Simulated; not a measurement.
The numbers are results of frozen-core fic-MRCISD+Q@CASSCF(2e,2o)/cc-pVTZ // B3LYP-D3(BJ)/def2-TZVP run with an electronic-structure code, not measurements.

Input:
```yaml
crystal:
  periodic: [false, false, false]
  atoms:
    - { symbol: C, position_ang: [0.568841, -0.000003, -0.000002] }
    - { symbol: H, position_ang: [-0.568841, 0.000003, 0.000002] }
basis:
  gaussian: { orbitals: cc-pVTZ }
correlation:
  method: fic_mrcisd_q
  active_space: { window: { electrons: 2, orbitals: 2 } }
total_charge: 1
```

Output:

```
Functional definition: HF
252 factors; integrals over basis functions are off by at most 8.8e-4 eV
mean field evaluation 1: about -1031.2985 eV, gradient 7.2e0 eV
mean field evaluation 2: about -1031.2978 eV, gradient 7.2e0 eV
mean field evaluation 4: about -1031.5088 eV, gradient 3.2e-1 eV
mean field evaluation 8: about -1031.5095 eV, gradient 7.6e-5 eV
mean field -1031.50951572 eV, -37.9072755205 hartree, gradient 1.5e-6 eV, S^2 0.000000; 0 other end points of the search recorded, 0 dependent functions left out; unrestricted orbitals would lower it
reference -1031.50951572 eV, -37.9072755205 hartree; 3, 3 occupied and 41, 41 virtual orbitals, 252 factors
state -1032.23784848 eV, -37.9340412558 hartree
contracted CI cycle   1: correlation 0.00000000 eV, 0.0000000000 hartree, residual 1.40e1 eV
contracted CI cycle   2: correlation -2.14193720 eV, -0.0787147402 hartree, residual 3.35e0 eV
contracted CI cycle   3: correlation -2.29796764 eV, -0.0844487530 hartree, residual 1.40e0 eV
contracted CI cycle   4: correlation -2.33151840 eV, -0.0856817208 hartree, residual 6.82e-1 eV
contracted CI cycle   5: correlation -2.34117481 eV, -0.0860365875 hartree, residual 4.02e-1 eV
contracted CI cycle   6: correlation -2.34425626 eV, -0.0861498285 hartree, residual 2.07e-1 eV
contracted CI cycle   7: correlation -2.34495475 eV, -0.0861754976 hartree, residual 9.42e-2 eV
contracted CI cycle   8: correlation -2.34508525 eV, -0.0861802932 hartree, residual 3.63e-2 eV
contracted CI cycle   9: correlation -2.34510698 eV, -0.0861810918 hartree, residual 1.51e-2 eV
contracted CI cycle  10: correlation -2.34511105 eV, -0.0861812417 hartree, residual 6.96e-3 eV
contracted CI cycle  11: correlation -2.34511180 eV, -0.0861812691 hartree, residual 2.36e-3 eV
contracted CI cycle  12: correlation -2.34511188 eV, -0.0861812719 hartree, residual 7.20e-4 eV
state -1032.23784848 eV, -37.9340412558 hartree; corrected -1034.70101356 eV, -38.0245609028 hartree
Total energy: -1034.70101356 eV, -38.0245609028 hartree
```
